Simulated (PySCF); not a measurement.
These compounds are isomers of formula C$_{5}$H$_{10}$.

A. SMILES C=CC(C)C
B. `C[C@@H]1C[C@@H]1C`
C. 2-methyl-1-butene (C=C(C)CC)

Spectrum 1. ¹H NMR (400 MHz, computed): δ 5.06 (d of sext, J = 2.8, 1.4 Hz, 1H), 4.99 (dq, J = 2.8, 2.0 Hz, 1H), 1.97 (qd, J = 8.6, 1.3 Hz, 2H), 1.76 (t, J = 1.7 Hz, 3H), 1.02 (t, J = 8.6 Hz, 3H). ¹³C{¹H} NMR (computed): δ 156.4 (C), 118.4 (CH2), 35.6 (CH2), 22.8 (CH3), 15.7 (CH3).

Spectrum 2. ¹H NMR (400 MHz, computed): δ 5.80 (dt, J = 17.9, 11.0 Hz, 1H), 5.31 (dd, J = 17.9, 2.3 Hz, 1H), 5.13 (dd, J = 11.2, 2.3 Hz, 1H), 2.00 (d of sept, J = 10.8, 7.4 Hz, 1H), 0.99 (d, J = 7.4 Hz, 6H). ¹³C{¹H} NMR (computed): δ 155.9 (CH), 119.7 (CH2), 38.2 (CH), 24.8 (CH3).

Spectrum 3. ¹H NMR (400 MHz, computed): δ 1.01 (m, 6H), 0.59 (m, 1H), 0.56 (m, 2H), -0.45 (m, 1H). ¹³C{¹H} NMR (computed): δ 14.7 (CH3), 13.9 (CH2), 11.8 (CH).

PySCF 2.14.0 with density-fitted response routines calculation with geometry from PBE0-D3(BJ)/def2-SVP, J: B3LYP/pcJ-1 (spin–dipole term left out of most H,H and C,H couplings) and shieldings: GIAO PBE0/pcSseg-1; fast rotation and ring inversion assumed for equivalent nuclei, no relativistic terms, gas phase, one computed conformer.

References, each an isolated molecule treated in the same way: ¹H (31.27 ppm), ¹³C (184.41 ppm) vs TMS. Multiplet labels drop J under 1 Hz and among equivalent protons, and merge close values. Unscaled 3J(H,H) run several per cent high. Vicinal couplings that depend on rotamer populations or ring flexing (ring, CH–CH, X–H and H–F types) are those of the one conformer. Shifts are as computed. Against solution values, carbons near 30 ppm lie about +2 ppm off and those near 130 ppm about +5 ppm. Of 1211 compounds with measured shifts, 218 miss one by over three times the rms of a fit or turn the order of signals round; such compounds aren't used in these exercises.

Question: Which spectrum belongs to which compound?

Answer: 1–C, 2–A, 3–B.

- Spectrum 1 (C): 5 ¹³C signals; δC 156.4 is a fully substituted alkene carbon; δC 118.4 is a terminal =CH2 carbon.
- Spectrum 2 (A): 4 ¹³C signals; δC 155.9 is an alkene CH; δC 119.7 is a terminal =CH2 carbon.
- Spectrum 3 (B): 3 ¹³C signals; δC 14.7 is a methyl carbon; δC 13.9 is a three-membered-ring carbon.

Wall time of the runs with 15 atoms in the input: PBE0/pcSseg-1 NMR shielding (3 runs), 10 to 15 s each; B3LYP/pcJ-1 indirect spin-spin coupling (3 runs), 28 to 35 s each. They ran on one thread of Intel Xeon Platinum 8488C (where recorded). Each time covers all that its run computed. Some hosts were shared, so the times are rough.
